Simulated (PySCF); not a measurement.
**`C1=COC=C1C`, C5H6O**

Molfile (atoms numbered from 1):
```
C5H6O
     RDKit          3D

 12 12  0  0  0  0  0  0  0  0999 V2000
   -1.7182   -0.0970    0.3702 C   0  0  0  0  0  0  0  0  0  0  0  0
   -0.2783    0.0731    0.0376 C   0  0  0  0  0  0  0  0  0  0  0  0
    0.7127   -0.9546   -0.0830 C   0  0  0  0  0  0  0  0  0  0  0  0
    1.8725   -0.3339   -0.3972 C   0  0  0  0  0  0  0  0  0  0  0  0
    1.6876    1.0005   -0.4814 O   0  0  0  0  0  0  0  0  0  0  0  0
    0.3795    1.2308   -0.2151 C   0  0  0  0  0  0  0  0  0  0  0  0
   -2.2334    0.8645    0.3895 H   0  0  0  0  0  0  0  0  0  0  0  0
   -2.2222   -0.7329   -0.3623 H   0  0  0  0  0  0  0  0  0  0  0  0
   -1.8462   -0.5654    1.3498 H   0  0  0  0  0  0  0  0  0  0  0  0
    0.5688   -2.0159    0.0480 H   0  0  0  0  0  0  0  0  0  0  0  0
    2.8730   -0.6869   -0.5845 H   0  0  0  0  0  0  0  0  0  0  0  0
    0.0639    2.2610   -0.2425 H   0  0  0  0  0  0  0  0  0  0  0  0
  1  2  1  0
  2  3  1  0
  3  4  2  0
  4  5  1  0
  5  6  1  0
  6  2  2  0
  1  7  1  0
  1  8  1  0
  1  9  1  0
  3 10  1  0
  4 11  1  0
  6 12  1  0
M  END
```

Method: PySCF, quadratic response CAM-B3LYP/def2-TZVPD first hyperpolarisability, Taylor convention, gas phase. Geometry: PBE0-D3(BJ)/def2-TZVP.

Problem. Give β for the processes computed.

Solution. In au, Taylor convention; the vector part is βᵢ = ⅓ Σⱼ (βᵢⱼⱼ + βⱼᵢⱼ + βⱼⱼᵢ); β∥ is 3/5 of the vector part along the dipole, the dipole points from − to +:
```csv
process,λ (nm),β vector norm,β∥,β HRS,depolarisation ratio
"static β(0;0,0)",∞,53.8,-29.2,33.5,2.37
"second harmonic β(−2ω;ω,ω)",1907,54.7,-29.5,34.9,2.31
"Pockels β(−ω;ω,0)",1907,54.1,-29.3,–,–
"second harmonic β(−2ω;ω,ω)",1064,56.7,-29.9,38.5,2.17
"Pockels β(−ω;ω,0)",1064,54.8,-29.5,–,–
```

Problem. Which lowest excitations, dipole and polarisabilities go with it?

Solution. S1 6.02 eV (f = 0.001); S2 6.14 eV (f = 0.147); S3 6.56 eV (f = 0.009); dipole 1.00 D; isotropic α 60.3 au static, 60.4 au at 1907 nm, 60.8 au at 1064 nm, 61.0 au at 953.5 nm, 62.7 au at 532 nm.

The PySCF run behind this (12 atoms in its input) took 44 s on one thread of Arm Neoverse V2, with a peak memory of 1 GiB. The host was shared with other jobs.
